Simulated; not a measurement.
Born–Oppenheimer molecular dynamics of AlH$_{4}$NO (7 atoms, charge 0, multiplicity 1). It starts at the highest image of a converged band. Of that band: The end points aren't both relaxed to the band's threshold, so energies measured from them aren't barriers between minima. The profile has 2 maxima (images 1, 3) with wells between them (image 2): this band takes more than one step, which may be the mechanism or a detour left from its start path. Neighbouring images differ by up to 2.6 eV, so the band resolves the path poorly. A vibrational analysis at the climbing image gives 2 clearly imaginary modes (1195i, 77i cm⁻¹): a point of higher order, so a lower path passes nearby.

The calculation used RKS PBE-D4/def2-SVP.

```json
{"ensemble": "NVE (velocity Verlet)", "time step": "0.5 fs", "steps asked": "200", "starting velocities drawn for": "100 K", "seed": "9168"}
```

Frames 2.5 fs apart, positions in Å, forces in eV/Å.

Velocities at 0.0 fs (Å/ps):

```
Al -0.30 0.68 -0.47
O 0.06 -0.92 -0.46
H -15.75 8.17 -11.14
H 4.37 -11.10 4.31
N 2.05 1.07 2.04
H 1.27 -16.41 -6.55
H -11.40 0.97 4.81
```

```xyz
7
Properties=species:S:1:pos:R:3:forces:R:3 time_fs=0.0 energy_less_start_eV=0.000 T=100
Al 0.135 -0.582 -0.352 0.00 0.02 -0.01
O 0.745 0.547 1.056 0.01 -0.01 0.00
H 0.605 0.202 1.965 0.00 0.01 0.01
H 1.597 -0.422 0.502 0.01 -0.01 0.01
N -1.521 -0.135 -0.872 0.00 -0.01 0.00
H -2.058 -0.551 -1.637 -0.01 0.00 0.00
H -2.033 0.660 -0.474 -0.01 -0.01 -0.01
7
Properties=species:S:1:pos:R:3:forces:R:3 time_fs=2.5 energy_less_start_eV=0.020 T=69
Al 0.134 -0.581 -0.353 0.25 0.10 0.15
O 0.746 0.545 1.054 0.08 0.21 -0.67
H 0.564 0.219 1.947 -0.09 -0.22 0.67
H 1.607 -0.451 0.512 -0.10 -0.07 -0.07
N -1.516 -0.132 -0.867 -0.77 -0.07 -0.51
H -2.049 -0.587 -1.644 0.38 0.45 0.67
H -2.058 0.657 -0.465 0.24 -0.40 -0.24
7
Properties=species:S:1:pos:R:3:forces:R:3 time_fs=5.0 energy_less_start_eV=0.006 T=91
Al 0.134 -0.579 -0.354 0.39 0.19 0.28
O 0.746 0.543 1.050 -0.15 -0.12 0.28
H 0.520 0.227 1.960 0.12 0.12 -0.27
H 1.611 -0.483 0.518 -0.16 -0.12 -0.14
N -1.515 -0.130 -0.865 -0.08 -0.13 -0.10
H -2.022 -0.600 -1.618 -0.12 0.05 -0.03
H -2.072 0.634 -0.469 0.01 0.00 -0.02
7
Properties=species:S:1:pos:R:3:forces:R:3 time_fs=7.5 energy_less_start_eV=0.019 T=72
Al 0.135 -0.576 -0.354 0.44 0.31 0.41
O 0.746 0.541 1.047 -0.33 -0.18 0.59
H 0.482 0.240 1.961 0.23 0.23 -0.58
H 1.607 -0.524 0.515 -0.12 -0.23 -0.21
N -1.513 -0.128 -0.862 0.59 -0.17 0.27
H -2.002 -0.610 -1.594 -0.56 -0.38 -0.69
H -2.086 0.611 -0.473 -0.25 0.41 0.22
7
Properties=species:S:1:pos:R:3:forces:R:3 time_fs=10.0 energy_less_start_eV=-0.015 T=123
Al 0.137 -0.573 -0.353 0.48 0.49 0.56
O 0.745 0.539 1.046 -0.21 0.19 -0.42
H 0.456 0.265 1.934 -0.04 -0.07 0.42
H 1.595 -0.578 0.500 0.01 -0.42 -0.30
N -1.510 -0.127 -0.859 -0.39 -0.37 -0.44
H -2.011 -0.636 -1.602 0.02 0.22 0.19
H -2.110 0.608 -0.467 0.13 -0.04 -0.01
7
Properties=species:S:1:pos:R:3:forces:R:3 time_fs=12.5 energy_less_start_eV=-0.061 T=196
Al 0.140 -0.569 -0.351 0.47 0.77 0.82
O 0.742 0.537 1.044 -0.36 0.24 -0.54
H 0.429 0.288 1.928 -0.09 -0.05 0.49
H 1.585 -0.658 0.466 0.17 -0.67 -0.46
N -1.508 -0.128 -0.858 -0.91 -0.45 -0.73
H -2.020 -0.652 -1.603 0.29 0.49 0.56
H -2.128 0.604 -0.462 0.43 -0.33 -0.15
7
Properties=species:S:1:pos:R:3:forces:R:3 time_fs=15.0 energy_less_start_eV=-0.221 T=443
Al 0.143 -0.563 -0.347 0.46 1.18 1.27
O 0.739 0.536 1.040 -0.90 -0.06 0.38
H 0.399 0.309 1.945 0.24 0.27 -0.55
H 1.585 -0.778 0.404 0.24 -0.94 -0.72
N -1.510 -0.130 -0.860 0.09 -0.47 -0.24
H -2.015 -0.644 -1.576 -0.25 -0.12 -0.29
H -2.123 0.584 -0.463 0.13 0.15 0.15
7
Properties=species:S:1:pos:R:3:forces:R:3 time_fs=17.5 energy_less_start_eV=-0.547 T=947
Al 0.148 -0.554 -0.341 0.66 1.61 1.95
O 0.732 0.535 1.037 -0.96 -0.15 -0.08
H 0.380 0.345 1.936 0.09 0.26 -0.33
H 1.597 -0.954 0.298 0.03 -1.11 -1.10
N -1.512 -0.135 -0.862 0.71 -0.69 -0.16
H -2.025 -0.640 -1.564 -0.47 -0.36 -0.62
H -2.111 0.573 -0.455 -0.07 0.44 0.34
7
Properties=species:S:1:pos:R:3:forces:R:3 time_fs=20.0 energy_less_start_eV=-1.110 T=1818
Al 0.155 -0.542 -0.330 1.11 1.64 2.57
O 0.722 0.533 1.033 -0.58 -0.19 -1.36
H 0.365 0.395 1.912 -0.37 0.13 0.67
H 1.609 -1.195 0.127 -0.56 -0.88 -1.42
N -1.510 -0.142 -0.866 -0.15 -0.89 -0.75
H -2.057 -0.653 -1.582 0.21 0.33 0.32
H -2.099 0.582 -0.429 0.34 -0.13 -0.03
7
Properties=species:S:1:pos:R:3:forces:R:3 time_fs=22.5 energy_less_start_eV=-1.734 T=2781
Al 0.164 -0.526 -0.313 1.33 0.75 2.26
O 0.709 0.531 1.025 -0.60 -0.35 -0.63
H 0.333 0.455 1.918 -0.07 0.18 -0.11
H 1.588 -1.484 -0.126 -1.30 0.04 -1.19
N -1.510 -0.153 -0.873 -0.11 -0.65 -0.52
H -2.080 -0.650 -1.585 0.34 0.41 0.46
H -2.068 0.586 -0.405 0.40 -0.37 -0.27
7
Properties=species:S:1:pos:R:3:forces:R:3 time_fs=25.0 energy_less_start_eV=-2.051 T=3271
Al 0.175 -0.509 -0.291 0.91 -0.68 0.81
O 0.694 0.527 1.014 -0.47 -0.16 0.45
H 0.297 0.524 1.918 0.30 0.09 -0.83
H 1.491 -1.771 -0.448 -1.59 1.15 -0.40
N -1.509 -0.167 -0.881 1.31 -0.30 0.42
H -2.087 -0.627 -1.566 -0.33 -0.26 -0.44
H -2.016 0.572 -0.395 -0.12 0.16 -0.02
7
Properties=species:S:1:pos:R:3:forces:R:3 time_fs=27.5 energy_less_start_eV=-1.975 T=3154
Al 0.189 -0.494 -0.268 0.03 -1.99 -1.06
O 0.677 0.523 1.005 0.36 0.18 0.12
H 0.275 0.599 1.878 -0.06 0.07 0.16
H 1.302 -1.990 -0.792 -1.32 1.87 0.49
N -1.503 -0.182 -0.888 1.59 -0.22 0.63
H -2.110 -0.615 -1.568 -0.20 -0.26 -0.38
H -1.971 0.565 -0.387 -0.39 0.36 0.03
```

Of the whole run (100 fs, mean temperature of the second half 2058 K): The conserved energy stayed within 0.41 meV per atom of its start (net change 0.021 meV per atom), so the integration is sound. The system heated up, since it started high on the potential surface and ran downhill. A run of 0.1 ps of so small a system gives no equilibrium averages. The orbitals stay closed-shell, which can raise the energy where a bond breaks towards radicals; this wasn't checked here.

Run time: 5.7 min on 1 thread of Intel(R) Xeon(R) Platinum 8259CL CPU @ 2.50GHz (Skylake/Cascade Lake), on a shared host, peak memory 0.14 GiB.
